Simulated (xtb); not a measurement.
**GFN0-xTB run of C3H4O− (SMILES C=C[CH][O-])**

Aim: the vertical doublet–quartet gap of C3H4O− at GFN0-xTB, from 2 runs. 

The calculation is run with xtb 6.7.1.

4 further runs of the same task are left out: 4 set aside as unsound or not needed.

### Step 1. The molecule

C3H4O−: 8 atoms, total charge -1, spin state doublet. As SMILES, `C=C[CH][O-]`. The coordinates come from a GFN2-xTB relaxation.

Bond lengths: C1–C2 1.383 Å, C2–C3 1.399 Å, C3–O4 1.268 Å, C1–H5 1.076 Å, C1–H6 1.082 Å, C2–H7 1.092 Å, C3–H8 1.128 Å. Angles: C1–C2–C3 127.1°, C2–C3–O4 129.2°, C1–C2–H7 117.3°, C3–C2–H7 115.6°, C2–C1–H5 120.8°, C2–C1–H6 121.7°, C2–C3–H8 113.5°, O4–C3–H8 117.3°, H5–C1–H6 117.5°.

### Step 2. Energy and gradient at GFN0-xTB

File input.xyz:

```xyz
8

C      0.12688000     1.00796000    -0.76766000
C      0.30270000     0.15250000     0.30484000
C     -0.33061000    -1.07681000     0.51562000
O     -1.18637000    -1.67068000    -0.20699000
H     -0.55598000     0.76333000    -1.56223000
H      0.66219000     1.94498000    -0.84103000
H      1.00480000     0.46163000     1.08213000
H     -0.02361000    -1.58291000     1.47532000
```

Command:

```sh
$ xtb input.xyz --grad --json --chrg -1 --uhf 1 --gfn 0 --parallel 1 > out.txt 2> xtb.err
```

The program printed:

```text
* xtb version 6.7.1
[...]
          :  # basis functions                  24          :
[...]
          :  # electrons                        23          :
[...]
 Zeroth order Hamiltonian       ...        0 min,  0.000 sec ( 16.285%)
[...]
         ::                     SUMMARY                     ::
         :::::::::::::::::::::::::::::::::::::::::::::::::::::
         :: total energy             -13.208843012334 Eh    ::
         :: gradient norm              0.022496658451 Eh/a0 ::
         :: HOMO-LUMO gap              3.403426752854 eV    ::
         ::.................................................::
         :: H0 energy                -12.170021817242 Eh    ::
         :: repulsion energy           0.158263025193 Eh    ::
         :: electrostat energy        -1.182421196480 Eh    ::
         :: -> Gsolv                   0.000000000000 Eh    ::
         ::    -> Gsasa                0.000000000000 Eh    ::
         ::    -> Gshift               0.000000000000 Eh    ::
         :: dispersion energy         -0.001898942441 Eh    ::
         :: short-range corr.         -0.012764081365 Eh    ::
         :: add. restraining           0.000000000000 Eh    ::
         :: total charge              -1.000000000000 e     ::
         :::::::::::::::::::::::::::::::::::::::::::::::::::::
[...]
        12        1.0000           -0.3273652              -8.9081 (HOMO)
        13                         -0.2022916              -5.5046 (LUMO)
[...]
     #   Z          covCN         q      C6AA      α(0)
     1   6          2.836    -0.394    41.716    10.551
     2   6          2.885    -0.176    34.345     9.577
     3   6          2.758     0.278    23.559     7.923
     4   8          0.856    -0.733    29.518     7.290
     5   1          0.926     0.093     1.850     2.127
     6   1          0.925     0.025     2.653     2.547
     7   1          0.924    -0.015     3.334     2.856
     8   1          0.918    -0.079     4.869     3.451
[...]
          | TOTAL ENERGY              -13.208843012334 Eh   |
          | GRADIENT NORM               0.022496658451 Eh/α |
          | HOMO-LUMO GAP               3.403426752854 eV   |
           -------------------------------------------------
[...]
```

Standard error:

```text
normal termination of xtb
```

It took 0.027 s on 1 thread of Arm Neoverse N1, shared host.

### Step 3. The quartet at the same level

File input.inp:

```
$chrg -1
$spin 3
$end
```

File struc.xyz:

```xyz
8

C      0.12688000     1.00796000    -0.76766000
C      0.30270000     0.15250000     0.30484000
C     -0.33061000    -1.07681000     0.51562000
O     -1.18637000    -1.67068000    -0.20699000
H     -0.55598000     0.76333000    -1.56223000
H      0.66219000     1.94498000    -0.84103000
H      1.00480000     0.46163000     1.08213000
H     -0.02361000    -1.58291000     1.47532000
```

Command:

```sh
$ xtb --gfn0 --grad -I input.inp -- struc.xyz > struc.out 2> xtb.err
```

The program printed:

```text
* xtb version 6.7.1
[...]
          :  # basis functions                  24          :
[...]
          :  # electrons                        23          :
[...]
 Zeroth order Hamiltonian       ...        0 min,  0.000 sec ( 16.018%)
[...]
         ::                     SUMMARY                     ::
         :::::::::::::::::::::::::::::::::::::::::::::::::::::
         :: total energy             -13.001483173745 Eh    ::
         :: gradient norm              0.174783779433 Eh/a0 ::
         :: HOMO-LUMO gap              1.763867479329 eV    ::
         ::.................................................::
         :: H0 energy                -11.962661978653 Eh    ::
         :: repulsion energy           0.158263025193 Eh    ::
         :: electrostat energy        -1.182421196480 Eh    ::
         :: -> Gsolv                   0.000000000000 Eh    ::
         ::    -> Gsasa                0.000000000000 Eh    ::
         ::    -> Gshift               0.000000000000 Eh    ::
         :: dispersion energy         -0.001898942441 Eh    ::
         :: short-range corr.         -0.012764081365 Eh    ::
         :: add. restraining           0.000000000000 Eh    ::
         :: total charge              -1.000000000000 e     ::
         :::::::::::::::::::::::::::::::::::::::::::::::::::::
[...]
        13        1.0000           -0.2022916              -5.5046 (HOMO)
        14                         -0.1374707              -3.7408 (LUMO)
[...]
     #   Z          covCN         q      C6AA      α(0)
     1   6          2.836    -0.394    41.716    10.551
     2   6          2.885    -0.176    34.345     9.577
     3   6          2.758     0.278    23.559     7.923
     4   8          0.856    -0.733    29.518     7.290
     5   1          0.926     0.093     1.850     2.127
     6   1          0.925     0.025     2.653     2.547
     7   1          0.924    -0.015     3.334     2.856
     8   1          0.918    -0.079     4.869     3.451
[...]
     #   Z sym  total        # sym  WBO       # sym  WBO       # sym  WBO
 ---------------------------------------------------------------------------
     1   6      3.481 --     2      1.405     5      0.981     6      0.980
     2   6      3.474 --     1      1.405     3      1.025     7      0.970
     3   6      3.425 --     4      1.489     2      1.025     8      0.883
     4   8      1.766 --     3      1.489
     5   1      0.988 --     1      0.981
     6   1      0.987 --     1      0.980
     7   1      0.984 --     2      0.970
     8   1      0.984 --     3      0.883
 ---------------------------------------------------------------------------
[...]
          | TOTAL ENERGY              -13.001483173745 Eh   |
          | GRADIENT NORM               0.174783779433 Eh/α |
          | HOMO-LUMO GAP               1.763867479329 eV   |
           -------------------------------------------------
[...]
```

Standard error:

```text
normal termination of xtb
```

Run time: 0.027 s. Hardware: 1 thread of Arm Neoverse N1, shared host.

### Step 4. Summary of results

Level: GFN0-xTB.

```
                                        quantity         value
                           doublet: total energy  -13.20884 Eh
            doublet: HOMO energy (partly filled)      -8.91 eV
                            doublet: LUMO energy      -5.50 eV
                      doublet: dispersion energy  -4.99 kJ/mol
               doublet: largest force on an atom    0.853 eV/Å
         doublet: mean polarisability (D4 model)    46.3 bohr³
                           quartet: total energy  -13.00148 Eh
            quartet: HOMO energy (partly filled)      -5.50 eV
                            quartet: LUMO energy      -3.74 eV
                      quartet: dispersion energy  -4.99 kJ/mol
               quartet: largest force on an atom    5.523 eV/Å
         quartet: mean polarisability (D4 model)    46.3 bohr³
vertical energy of the quartet above the doublet      5.643 eV
```

What this shows: The method runs without spin polarisation, so open shells lack the exchange term that lowers high spin: such gaps come out too high and can have the wrong sign. The largest force (doublet) is 0.85 eV/Å: the shape isn't a stationary point for this species at this level. At this shape the quartet lies 5.64 eV (544 kJ/mol) above the doublet. For an anion a state so high probably lies above electron detachment.
